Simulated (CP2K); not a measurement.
# BH3 (borane), step by step

We compute a structure relaxation (singlet BH3, PBE-D3(BJ)/pob-TZVP), then energy and forces (triplet BH3, UPBE-D3(BJ)/pob-TZVP), then a geometry optimisation (triplet BH3, UPBE-D3(BJ)/pob-TZVP), then energy and gradient (singlet BH3, PBE-D3(BJ)/pob-TZVP) of BH3. 

Program for the calculation: CP2K 2026.2.

## Step 1: The structure to begin with

BH3: 4 atoms, total charge 0, spin state singlet. SMILES: `B`. The coordinates come from a PBE0-D4/def2-TZVP relaxation. The run starts from this shape.

Bond lengths: B1–H2 1.193 Å, B1–H3 1.193 Å, B1–H4 1.193 Å. Angles: H2–B1–H3 120.0°, H2–B1–H4 120.0°, H3–B1–H4 120.0°.

## Step 2: A geometry optimisation at PBE-D3(BJ)/pob-TZVP (lebedev grid 302, ngrids 4, radial grid 75) (run 1)

The input, qs.inp:

```
&GLOBAL
  PROJECT_NAME qs
  RUN_TYPE GEO_OPT
  PRINT_LEVEL LOW
&END GLOBAL

&MOTION
  &GEO_OPT
    OPTIMIZER BFGS
    MAX_ITER 60
    MAX_FORCE 4.5E-04
    RMS_FORCE 3.0E-04
  &END GEO_OPT
  ! extra output
  &PRINT
    &TRAJECTORY
      &EACH
        GEO_OPT 1
      &END EACH
    &END TRAJECTORY
    &FORCES ON
      &EACH
        GEO_OPT 1
      &END EACH
    &END FORCES
    &RESTART OFF
    &END RESTART
    &RESTART_HISTORY OFF
    &END RESTART_HISTORY
  &END PRINT
&END MOTION

&FORCE_EVAL
  METHOD Quickstep
  &DFT
    BASIS_SET_FILE_NAME BASIS_pob
    POTENTIAL_FILE_NAME POTENTIAL
    &QS
      METHOD GAPW
      EPS_DEFAULT 1.0E-10
    &END QS
    &MGRID
      CUTOFF 270
      REL_CUTOFF 60
      NGRIDS 4
    &END MGRID
    ! isolated system
    &POISSON
      PERIODIC NONE
      POISSON_SOLVER WAVELET
    &END POISSON
    ! self-consistent field
    &SCF
      SCF_GUESS ATOMIC
      EPS_SCF 1.0E-06
      MAX_SCF 100
      ADDED_MOS 3
      &DIAGONALIZATION
        ALGORITHM STANDARD
      &END DIAGONALIZATION
      &MIXING
        METHOD DIRECT_P_MIXING
        ALPHA 0.4
      &END MIXING
    &END SCF
    ! functional
    &XC
      &XC_FUNCTIONAL
        &GGA_X_PBE
        &END GGA_X_PBE
        &GGA_C_PBE
        &END GGA_C_PBE
      &END XC_FUNCTIONAL
      &VDW_POTENTIAL
        POTENTIAL_TYPE PAIR_POTENTIAL
        &PAIR_POTENTIAL
          TYPE DFTD3(BJ)
          PARAMETER_FILE_NAME dftd3.dat
          REFERENCE_FUNCTIONAL PBE
          R_CUTOFF 15
        &END PAIR_POTENTIAL
      &END VDW_POTENTIAL
    &END XC
    ! extra output
    &PRINT
      &MOMENTS
        PERIODIC F
        REFERENCE COM
        MAX_MOMENT 1
      &END MOMENTS
      &MULLIKEN OFF
      &END MULLIKEN
      &HIRSHFELD OFF
      &END HIRSHFELD
    &END PRINT
  &END DFT
  &SUBSYS
    ! box in angstrom
    &CELL
      ABC 8.3 8.3 8.3
      PERIODIC NONE
    &END CELL
    &COORD
      SCALED T
      B    0.48253012   0.52389759   0.50288554
      H    0.59919277   0.57170482   0.57203012
      H    0.44757831   0.38453614   0.50868072
      H    0.40080723   0.61546386   0.42796988
    &END COORD
    &KIND B
      BASIS_SET pob-TZVP
      POTENTIAL ALL
      LEBEDEV_GRID 302
      RADIAL_GRID 75
    &END KIND
    &KIND H
      BASIS_SET pob-TZVP
      POTENTIAL ALL
      LEBEDEV_GRID 302
      RADIAL_GRID 75
    &END KIND
  &END SUBSYS
&END FORCE_EVAL
```

Run with:

```
$ OMP_NUM_THREADS=2 cp2k.psmp qs.inp > qs.out
```

Log:

```text
CP2K| version string:                                       CP2K version 2026.2
[...]
 GLOBAL| Method name                                                        CP2K
[...]
 GLOBAL| Run type                                                        GEO_OPT
[...]
                             - Atoms:                                          4
[...]
                             - Spherical basis functions:                     36
[...]
 Number of electrons:                                                          8
[...]
     1 P_Mix/Diag. 0.40E+00    1.0     2.84805988       -26.3430908079 -2.63E+01
[...]
  *** SCF run converged in    13 steps ***
[...]
 ENERGY| Total FORCE_EVAL ( QS ) energy [hartree]            -26.540660147940418
[...]
 OPT| Step number                                                              0
[...]
 OPT| Total energy [hartree]                                      -26.5406601479
[...]
 OPT| Step number                                                              1
[...]
 OPT| Total energy [hartree]                                      -26.5406735497
[...]
 OPT| Step number                                                              2
[...]
 OPT| Total energy [hartree]                                      -26.5406748500
[...]
 ***                    GEOMETRY OPTIMIZATION COMPLETED                      ***
[...]
     7 DIIS/Diag.  0.19E-07    0.7     0.00000001       -26.5406748500 -3.52E-11
  *** SCF run converged in     7 steps ***
[...]
  Overlap energy of the core charge distribution:               0.00001675479974
  Self energy of the core charge distribution:                -20.48375968541510
  Core Hamiltonian energy:                                     -4.94795480101091
  Hartree energy:                                               9.56124540185336
  Exchange-correlation energy:                                 -2.60561370384213
  Dispersion energy:                                           -0.00083934760546
[...]
  Dipole moment [Debye]
    X=  0.1518335E-03 Y=  0.8151621E-04 Z= -0.2211590E-03  Total=      0.0002804
 ENERGY| Total FORCE_EVAL ( QS ) energy [hartree]            -26.540674850027987
[...]
```

Run time: 28 s. Hardware: 2 threads of Arm Neoverse V1, shared host; peak memory 0.41 GiB.

Steps, from the record of the run:

| step | energy from the first frame kept (eV) |
| --- | --- |
| 0 | 0.0000 |
| 1 | -0.0004 |
| 2 | -0.0004 |

After the run. Bond lengths: B1–H2 1.190 Å, B1–H3 1.190 Å, B1–H4 1.190 Å. Angles: H2–B1–H3 120.0°, H2–B1–H4 120.0°, H3–B1–H4 120.0°.

## Step 3: The triplet: energy and gradient at UPBE-D3(BJ)/pob-TZVP (lebedev grid 302, ngrids 4, radial grid 75) (run 2)

The input, gas.inp:

```
&GLOBAL
    PROJECT_NAME gas
    RUN_TYPE ENERGY_FORCE
    PRINT_LEVEL MEDIUM
&END

&FORCE_EVAL
    METHOD Quickstep
    &DFT
        BASIS_SET_FILE_NAME BASIS_pob
        POTENTIAL_FILE_NAME POTENTIAL
        MULTIPLICITY 3
        UKS T
        # Quickstep
        &QS
            METHOD GAPW
            EPS_DEFAULT 1.0E-10
        &END
        &MGRID
            CUTOFF 270
            REL_CUTOFF 60
            NGRIDS 4
        &END
        &POISSON
            PERIODIC NONE
            POISSON_SOLVER WAVELET
        &END
        # self-consistent field
        &SCF
            SCF_GUESS ATOMIC
            EPS_SCF 1.0E-06
            MAX_SCF 50
            &OT
                MINIMIZER DIIS
                PRECONDITIONER FULL_ALL
            &END
            &OUTER_SCF
                EPS_SCF 1.0E-06
                MAX_SCF 5
            &END
        &END
        &XC
            &XC_FUNCTIONAL
                &GGA_X_PBE
                &END
                &GGA_C_PBE
                &END
            &END
            &VDW_POTENTIAL
                POTENTIAL_TYPE PAIR_POTENTIAL
                &PAIR_POTENTIAL
                    TYPE DFTD3(BJ)
                    PARAMETER_FILE_NAME dftd3.dat
                    REFERENCE_FUNCTIONAL PBE
                    R_CUTOFF 15
                &END
            &END
        &END
        # extra output
        &PRINT
            &MOMENTS
                PERIODIC F
                REFERENCE COM
                MAX_MOMENT 1
            &END
            &MO_CUBES
                NLUMO 5
                NHOMO -1
                WRITE_CUBE F
            &END
            &HIRSHFELD OFF
            &END
        &END
    &END
    # structure
    &SUBSYS
        &CELL
            ABC 8.3 8.3 8.3
            PERIODIC NONE
        &END
        &COORD
            SCALED T
            B    0.48258331   0.52383711   0.50287741
            H    0.59892380   0.57149422   0.57183428
            H    0.44773139   0.38486181   0.50865753
            H    0.40107620   0.61513819   0.42816572
        &END
        &KIND B
            BASIS_SET pob-TZVP
            POTENTIAL ALL
            LEBEDEV_GRID 302
            RADIAL_GRID 75
        &END
        &KIND H
            BASIS_SET pob-TZVP
            POTENTIAL ALL
            LEBEDEV_GRID 302
            RADIAL_GRID 75
        &END
    &END
    &PRINT
        &FORCES ON
        &END
    &END
&END
```

Run with:

```
$ OMP_NUM_THREADS=2 cp2k.psmp gas.inp > gas.out
```

Log, cut to the lines that bear on the results:

```text
CP2K| version string:                                       CP2K version 2026.2
[...]
 GLOBAL| Method name                                                        CP2K
[...]
 GLOBAL| Run type                                                   ENERGY_FORCE
[...]
 DFT| Spin unrestricted (spin-polarized) Kohn-Sham calculation               UKS
 DFT| Multiplicity                                                             3
[...]
 DFT| Charge                                                                   0
[...]
 FUNCTIONAL| GGA_X_PBE:
[...]
 FUNCTIONAL| GGA_C_PBE:
[...]
 QS| Method:                                                                GAPW
[...]
 QS| Density cutoff [a.u.]:                                                135.0
[...]
 QS| Relative density cutoff [a.u.]:                                        30.0
[...]
                             - Atoms:                                          4
[...]
                             - Spherical basis functions:                     36
[...]
 Number of electrons:                                                          5
[...]
     1 OT DIIS     0.15E+00    1.4     0.12275017       -25.3674165974 -2.54E+01
[...]
    23 OT DIIS     0.15E+00    1.2     0.00000042       -26.3232734186 -2.41E-10
  *** SCF run converged in    23 steps ***
[...]
  Overlap energy of the core charge distribution:               0.00001675473769
  Self energy of the core charge distribution:                -20.48375968541510
  Core Hamiltonian energy:                                     -4.79788246633406
  Hartree energy:                                               9.56912857308916
  Exchange-correlation energy:                                 -2.59756225238266
  Dispersion energy:                                           -0.00083934760452
[...]
                     Mulliken Population Analysis
 #  Atom  Element  Kind  Atomic population (alpha,beta) Net charge  Spin moment
       1     B        1         3.093922     1.687222     0.218856     1.406700
       2     H        2         0.610831     0.516544    -0.127374     0.094287
       3     H        2         0.610901     0.516280    -0.127181     0.094621
       4     H        2         0.684346     0.279954     0.035700     0.404392
[...]
  Dipole moment [Debye]
    X= -0.4834327E+00 Y=  0.5401041E+00 Z= -0.4427469E+00  Total=      0.8493788
[...]
 HOMO - LUMO gap [eV] :   -0.110019
 ENERGY| Total FORCE_EVAL ( QS ) energy [hartree]            -26.323273418674862
[...]
```

It took 35 s on 2 threads of Arm Neoverse V1, shared host; peak memory 0.49 GiB.

[end of part 1 of 2]
